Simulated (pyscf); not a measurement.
•O–Zn–OH (SMILES [O][Zn][OH]) + H₂ (SMILES [H][H]) → H₂O (SMILES O) + •O–ZnH (SMILES [O][ZnH]), a four-centre exchange (doublet surface; O–Zn, H–H broken, H–O, H–Zn formed). Optimised with ωB97X-D3(BJ)/def2-SVP in PySCF. Energies in kJ/mol from the separated reactants.

Small-basis levels: PySCF, no dispersion term, spherical d functions. AM1 to PM7: differences of heats of formation from MOPAC. Open shells are spin-unrestricted; at HF/STO-3G the reactant •O–Zn–OH is strongly spin-contaminated (⟨S²⟩ 1.06, against 0.75 for a pure doublet), so both energies in that row rest on a mixed spin state.

```csv
level,barrier,reaction energy
HF/STO-3G,222.7,+99.8
HF/3-21G,110.7,+106.6
HF/6-31G*+LANL2DZ,134.2,+16.2
MP2/6-31G*+LANL2DZ,128.6,+65.7
SVWN5/6-31G*+LANL2DZ,?,+54.5
PBE/6-31G*+LANL2DZ,67.6,+55.2
B3LYP/3-21G,93.5,+159.2
B3LYP/6-31G*+LANL2DZ,85.9,+45.9
M06-2X/6-31G*+LANL2DZ,?,+40.1
AM1,76.7,-130.3
PM3,126.1,+4.7
PM7,-46.9,-105.1
ωB97M-D3(BJ)/def2-TZVP,?,+4.8
```

What belongs in the gaps?


- SVWN5/6-31G*+LANL2DZ, barrier: 31.8
- M06-2X/6-31G*+LANL2DZ, barrier: 77.4
- ωB97M-D3(BJ)/def2-TZVP, barrier: 92.1

Against the last row the barrier runs from -139.0 (PM7) to +130.6 kJ/mol (HF/STO-3G). At SVWN5/6-31G*+LANL2DZ, B3LYP/3-21G, PM7 this geometry lies under one side, so the entry may be no barrier of that level: it is a single point on another level's saddle. ωB97M-D3(BJ)/def2-TZVP has limits of its own. On the product side the descent ends in an adduct with a O–Zn contact (not fully relaxed), 47.5 kJ/mol under the separated species and 128.4 kJ/mol under the saddle at ωB97X-D3(BJ)/def2-TZVP. What is counted as broken (O–Zn) persists as a longer contact in the product adduct; parting that adduct is a step of its own. At the saddle there is also a short H–Zn contact that neither side keeps. •O–ZnH lies 157.9 kJ/mol over its isomer [HO–Zn]• (electronic energy, ωB97M-D3(BJ)). One saddle was located; it need not be the lowest between these sides. The term symbol of open-shell •O–ZnH was not checked; spin-orbit terms are left out. In the def2 sets elements up to Kr have no core potential.
